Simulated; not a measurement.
Input (FCI/STO-3G):

Input:
```yaml
crystal:
  periodic: [false, false, false]
  atoms:
    - {symbol: F, position_ang: [-0.00000000, -0.00000000, -1.00770435]}
    - {symbol: Cl, position_ang: [0.00000000, 0.00000000, 0.53349054]}
basis:
  gaussian:
    orbitals: STO-3G
total_charge: 1
magnetization: {spin_polarized: true, initial_magnetization: 1}
correlation: {method: fci, electrons: outside_noble_gas}
```

End of the output:

```
integrals: 0.00 GiB planned
220 factors; integrals over basis functions are off by at most 4.8e-8 eV
mean field: 0.04 GiB planned
mean field evaluation 1: about -15022.1603 eV, gradient 1.2e1 eV
mean field evaluation 2: about -15022.2214 eV, gradient 1.2e1 eV
mean field evaluation 4: about -15023.5994 eV, gradient 6.5e-1 eV
mean field evaluation 8: about -15023.6252 eV, gradient 1.1e0 eV
mean field evaluation 16: about -15023.6520 eV, gradient 1.6e-6 eV
mean field -15023.65204467 eV, -552.1090292445 hartree, gradient 1.6e-6 eV, S^2 0.755769; 2 other end points of the search recorded, 0 dependent functions left out
mean field evaluation 32: about -15023.6360 eV, gradient 8.2e-2 eV
6 core orbitals not correlated
reference -15023.63596881 eV, -552.1084384675 hartree; 7, 6 occupied and 1, 2 virtual orbitals, 220 factors
configuration interaction: 0.00 GiB planned
state -15025.81591909 eV, -552.1885501627 hartree
Total energy: -15025.81591909 eV, -552.1885501627 hartree
```
